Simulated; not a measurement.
The input, for the program:

```yaml
crystal:
  periodic: [false, false, false]
  atoms:
    - {symbol: Mg, position_ang: [0.000000, 0.000000, 0.000000]}
    - {symbol: Mg, position_ang: [0.000000, 0.000000, 2.418000]}
basis:
  gaussian: {orbitals: cc-pVQZ}
total_charge: 1
magnetization: {spin_polarized: false, initial_magnetization: 1}
correlation: {method: ccsd_t, electrons: outside_noble_gas}
```

```sh
$ dft run in.yaml --threads 1 --pin off --events-out ev --progress --plain --max-ram 2393MiB
```

Log:

```
672 factors; integrals over basis functions are off by at most 7.2e-4 eV
mean field evaluation 1: about -10856.9037 eV, gradient 3.7e0 eV
mean field evaluation 2: about -10856.9047 eV, gradient 3.7e0 eV
mean field evaluation 4: about -10857.0536 eV, gradient 1.5e-1 eV
mean field evaluation 8: about -10857.0539 eV, gradient 1.3e-6 eV
mean field evaluation 16: about -10857.0282 eV, gradient 4.2e-1 eV
mean field evaluation 32: about -10857.0533 eV, gradient 2.4e-1 eV
mean field evaluation 64: about -10855.6631 eV, gradient 1.5e0 eV
mean field -10857.05393772 eV, -398.9893730356 hartree, gradient 3.4e-6 eV, S^2 0.750000; 6 other end points of the search recorded, 0 dependent functions left out
mean field evaluation 96: about -10856.3240 eV, gradient 3.6e0 eV
determinant -10857.05393772 eV, -398.9893730356 hartree, with singles and doubles -10858.50472243 eV, -399.0426883904 hartree
determinant -10855.67148254 eV, -398.9385687451 hartree, with singles and doubles -10857.12314549 eV, -398.9919163742 hartree
determinant -10854.57597050 eV, -398.8983094202 hartree, with singles and doubles -10856.24807301 eV, -398.9597580538 hartree
10 core orbitals not correlated: weight in the atoms' cores, before any rotation towards them, 1.000 or more for the frozen orbitals, at most 0.000 for the correlated occupied ones
reference -10857.05393772 eV, -398.9893730356 hartree; 2, 1 occupied and 106, 107 virtual orbitals, 672 factors
second order -0.98552335 eV of doubles, -0.07053011 eV of singles
cycle   1  -1.33914215 eV  change   -2.2e-2 eV  update   3.0e-2
cycle   2  -1.35890112 eV  change   -2.0e-2 eV  update   7.3e-3
cycle   3  -1.36296499 eV  change   -4.1e-3 eV  update   2.1e-3
cycle   4  -1.36383521 eV  change   -8.7e-4 eV  update   5.8e-4
cycle   5  -1.36391648 eV  change   -8.1e-5 eV  update   1.6e-4
cycle   6  -1.36391546 eV  change    1.0e-6 eV  update   4.6e-5
cycle   7  -1.36391452 eV  change    9.4e-7 eV  update   1.6e-5
cycle   8  -1.36391398 eV  change    5.5e-7 eV  update   5.2e-6
cycle   9  -1.36391282 eV  change    1.2e-6 eV  update   1.4e-6
perturbative correction -0.03551672 eV, -0.0013052155 hartree
Total energy: -10858.45336726 eV, -399.0408011226 hartree
```

Ran on 1 thread of Arm Neoverse V2, shared host: 6.5 s wall, 0.58 GiB peak host memory.
